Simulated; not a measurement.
C4H8O can be A, `CC(C)C=O`, or B, `CC1CCO1`.

Computed with an electronic-structure code on PBE0-D4/def2-TZVP structures; ΔE is electronic, products minus reactants. CCSD(T)/CBS adds triple-zeta CCSD(T) − MP2 to the extrapolated MP2 energy (def2 sets, frozen cores). Functionals use def2-TZVPP. One conformer a species, not always the lowest.

**Question.** Which isomer does CCSD(T)/CBS put lower? Give the gap. (An estimate is asked.)

**Answer.** Computed: A, by 20.1 kcal/mol.

**Question.** Give E(B) − E(A) in kcal/mol with ωB97M-V, r2SCAN-D4, MP2/def2-TZVPP, BLYP-D4, PBE0-D4, HF/def2-TZVPP, CCSD/def2-TZVPP. (Best estimate.)

**Answer.** The calculation gave: ωB97M-V 19.3, r2SCAN-D4 20.4, MP2/def2-TZVPP 20.6, BLYP-D4 23.4, PBE0-D4 17.8, HF/def2-TZVPP 22.8, CCSD/def2-TZVPP 20.1. None reverses the order clearly.

**Question.** Does the order hold for the free energy at 298.15 K (harmonic terms from PBE0-D4)? (An estimate is asked.)

**Answer.** The calculation gave: Yes: G(B) − G(A) = +22.4 kcal/mol, for one conformer each.

Largest T1 diagnostic: 0.012.

At CCSD(T), def2-SVP lies +3.7 kcal/mol from the extrapolated value and def2-TZVPP +0.3 kcal/mol. From r2SCAN to r2SCAN0 (25 % exact exchange), in def2-TZVPP and without D4, E(B) − E(A) moves by −1.5 kcal/mol.

Wall-clock times of runs on species here (13 atoms): BLYP-D4/def2-TZVPP single point (2 runs), 1.6 to 1.7 s each; PBE0-D4/def2-TZVP vibrational analysis (2 runs), 2.2 min each. They ran on 4 threads of Intel Xeon Platinum 8375C or Intel Xeon Platinum 8488C. The hosts were shared with other jobs. The program was a development build.
